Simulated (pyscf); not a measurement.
**Elimination: `[F][CH]([F])[O][SiH2][O][SiH3]` -> `[O]=[C]([F])[F]` + `[SiH3][O][SiH3]`**

Gas phase, singlet surface, charge 0. Bonds broken: C2–H8, O4–Si5. Bonds formed: Si5–H8. Structures and frequencies: ωB97X-D3(BJ)/def2-SVP in PySCF.

Transition state (Å):

```xyz
13

F     -1.7416    -2.4571     0.3127
C     -1.8473    -1.3294    -0.3996
F     -1.2579    -1.5413    -1.5839
O     -2.8653    -0.6325    -0.3240
Si    -1.5366     0.7294     0.6204
O     -0.1436     1.3598     1.2780
Si     1.2820     2.1060     0.8451
H     -0.7860    -0.6554     0.1958
H     -2.4036     0.5251     1.7882
H     -1.8093     1.5623    -0.5658
H      1.4125     3.3814     1.5991
H      2.4250     1.2100     1.1700
H      1.2748     2.3894    -0.6209
```

One imaginary mode, 467i cm⁻¹; descent along it reached the two sides named.

| bond | change | reactant side (Å) | saddle | product side |
|---|---|---|---|---|
| C2–H8 | breaks | 1.106 | 1.391 | 3.0 |
| O4–Si5 | breaks | 1.680 | 2.124 | 3.1 |
| Si5–H8 | forms | 2.8 | 1.631 | 1.493 |

Electronic energies relative to the reactant's lowest minimum found (kcal/mol):

```json
[
 {"level": "ωB97X-D3(BJ)/def2-TZVP", "barrier": "68.5", "reaction energy": "+42.7"},
 {"level": "PBE/def2-TZVP", "barrier": "56.9", "reaction energy": "+35.2"},
 {"level": "r²SCAN/def2-TZVP", "barrier": "62.8", "reaction energy": "+41.1"},
 {"level": "B3LYP-D3(BJ)/def2-TZVP", "barrier": "67.0", "reaction energy": "+40.4"},
 {"level": "PBE0-D3(BJ)/def2-TZVP", "barrier": "64.0", "reaction energy": "+41.7"},
 {"level": "M06-2X/def2-TZVP", "barrier": "72.1", "reaction energy": "+47.0"},
 {"level": "ωB97M-D3(BJ)/def2-TZVP", "barrier": "67.4", "reaction energy": "+41.4"},
 {"level": "HF/def2-TZVP", "barrier": "83.0", "reaction energy": "+38.8"}
]
```

With ωB97M-D3(BJ)/def2-TZVP energies and thermal terms (ideal gas, 1 atm, RRHO with modes under 100 cm⁻¹ raised to 100, one conformer, R ln 2 for chiral ones without a mode under 150 cm⁻¹), in kcal/mol:

| T (K) | ΔH‡ | ΔG‡ | ΔH | ΔG |
|---|---|---|---|---|
| 298 | 64.2 | 64.3 | +37.4 | +24.5 |
| 600 | 64.1 | 64.5 | +36.9 | +11.5 |
| 900 | 63.8 | 64.8 | +36.1 | -1.1 |
| 1200 | 63.4 | 65.1 | +35.2 | -13.3 |

This is the saddle that the search found; another between the same sides may lie lower.
